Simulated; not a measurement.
# In₂Os: from a trial structure to a relaxed crystal

All numbers below come from DFT PBE, scalar-relativistic, plane waves, PAW. Cutoff 420 eV, Γ-centred k mesh, Gaussian smearing, no spin polarisation in the final step.

A relaxed cell is given with its space group left out.

```xyz
3
Lattice="4.8644 0.0000 0.0000 -2.4322 4.2127 0.0000 0.0000 0.0000 2.8238" Properties=species:S:1:pos:R:3 pbc="T T T"
In    0.0000    2.8085    1.4119
In    2.4322    1.4042    1.4119
Os    0.0000    0.0000    0.0000
```

The zero of energy is the elements' standard structures at the same level; no fitted shifts are applied.

**Question.** What space group does it have?

**Answer.** P6/mmm (No. 191). Conventional cell: a = 4.864 Å, c = 2.824 Å. In is coordinated by 5 In at 2.81–2.82 Å and 6 Os at 3.14 Å; Os is coordinated by 2 Os at 2.82 Å and 12 In at 3.14 Å.

**Question.** How far does it lie from the elements in energy?

**Answer.** 0.81 eV/atom.

**Question.** Is it a metal?

**Answer.** Yes, bands cross the Fermi level on the 12×12×16 mesh.

The final run used a 12×12×16 mesh on its 3-atom cell and 0.10 eV smearing. The k mesh leaves about 4 meV/atom of noise in metals. Spin–orbit coupling is left out. The cell came from a trial start, so In₂Os may not exist in this structure.

Cost: 4 runs of about 1.4 core-minutes in all, on Intel Xeon 6975P-C (Granite Rapids) (shared hosts).